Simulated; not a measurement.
Input file:

```yaml
crystal:
  periodic: [false, false, false]
  atoms:
    - {symbol: Si, position_ang: [0.000000, 0.000000, 0.000000]}
    - {symbol: S, position_ang: [0.000000, 0.000000, 6.716000]}
basis:
  gaussian: {orbitals: STO-3G}
magnetization: {spin_polarized: false}
hamiltonian: {xc: hf}
scf: {lower_state_search: full}
output: {orbitals: {seedname: orbitals}}
```

```sh
$ dft run in.yaml --threads 1 --pin off --events-out ev --progress --plain --max-ram 2393MiB
```

Output:

```
178 factors; integrals over basis functions are off by at most 1.6e-6 eV
mean field evaluation 1: about -18429.3591 eV, gradient 7.7e0 eV
mean field evaluation 2: about -18429.3591 eV, gradient 7.7e0 eV
mean field evaluation 4: about -18284.3231 eV, gradient 1.9e1 eV
mean field evaluation 8: about -18460.6621 eV, gradient 2.1e-1 eV
mean field evaluation 16: about -18460.6613 eV, gradient 2.7e-3 eV
mean field evaluation 32: about -18460.6560 eV, gradient 1.6e-2 eV
mean field evaluation 64: about -18460.6546 eV, gradient 4.1e-1 eV
mean field evaluation 96: about -18284.1820 eV, gradient 2.3e1 eV
mean field -18460.66265911 eV, -678.4168396358 hartree, gradient 7.7e-6 eV, S^2 0.000000; 4 other end points of the search recorded, 0 dependent functions left out
reference -18460.66265911 eV, -678.4168396358 hartree; 15, 15 occupied and 3, 3 virtual orbitals, 178 factors
Total energy: -18460.66265911 eV, -678.4168396358 hartree
```

Ran on 1 thread of Arm Neoverse V1, shared host: 0.12 s wall, 0.16 GiB peak host memory.
